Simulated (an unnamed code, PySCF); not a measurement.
Species: C5H5S, charge 0, multiplicity 2. It need not be the lowest isomer of its formula. SMILES: c1(C)scc[c]1
Structure (B3LYP-D3(BJ)/def2-TZVP (unnamed code) minimum search):
```xyz
11

C     -2.3022    -0.1436    -0.0152
C     -0.8196    -0.2106     0.1447
C     -0.0426    -0.9840     0.9233
C      1.3579    -0.8242     0.8643
C      1.6693     0.1544    -0.0363
S      0.2602     0.8318    -0.7658
H     -2.6897     0.8442     0.2424
H     -2.7714    -0.8745     0.6420
H     -2.6059    -0.3633    -1.0407
H      2.0804    -1.3837     1.4380
H      2.6461     0.5170    -0.3138
```
Charge 0, spin multiplicity 2.
Markedly spin-contaminated UHF reference, which strains HF, MP2 and, less, CCSD(T): Cc1[c]ccs1.

Quantity: enthalpy of formation at 298 K (from the atomisation energy, B3LYP-D3(BJ)/def2-TZVP harmonic zero-point and thermal terms from PySCF, and the atoms' enthalpies of formation in the G2/97 table; no spin-orbit terms, and no core term in the frozen-core levels), in kJ/mol. Valence correlation only, unless marked. Open shells are spin-unrestricted. No spin-orbit coupling. Non-relativistic. The coupled-cluster limit lacks core correlation, which all-electron functionals hold. CBS(X,Y): correlation extrapolated as X^-3; Hartree-Fock from the larger set. The bracket is a focal-point correction in the basis named.

| level | program | enthalpy of formation at 298 K (kJ/mol) | minus last row |
|---|---|---|---|
| HF/STO-3G | unnamed code | 963.8 | 596.2 |
| HF/cc-pV(T+d)Z | unnamed code | 1651.3 | 1283.7 |
| revPBE/def2-TZVPD | unnamed code | 364.8 | -2.8 |
| PBE0/6-31G* | unnamed code | 291.5 | -76.1 |
| PBE0/def2-TZVP | unnamed code | 277.0 | -90.6 |
| PBE0/def2-TZVPD | unnamed code | 276.4 | -91.2 |
| TPSSh-D4/def2-TZVPD | PySCF + dftd4 | 306.9 | -60.7 |
| TPSSh/def2-TZVPD | PySCF | 342.0 | -25.6 |
| r2SCANh-D4/def2-TZVPD | unnamed code + dftd4 | 322.0 | -45.6 |
| M06-2X/def2-TZVPD | PySCF | 344.4 | -23.2 |
| wB97X-V/def2-TZVPD | unnamed code | 348.8 | -18.8 |
| B2GP-PLYP-D4/def2-TZVPD | unnamed code + dftd4 | 398.1 | 30.5 |
| RI-MP2/cc-pV(T+d)Z | unnamed code | 420.0 | 52.4 |
| RI-MP2/CBS(cc-pV(T+d)Z,cc-pV(Q+d)Z)+[CCSD(T)-MP2]/cc-pV(D+d)Z | unnamed code | 366.2 | -1.4 |
| RI-MP2/CBS(cc-pV(T+d)Z,cc-pV(Q+d)Z)+[CCSD(T)-MP2]/cc-pV(T+d)Z | unnamed code | 367.6 | 0.0 |
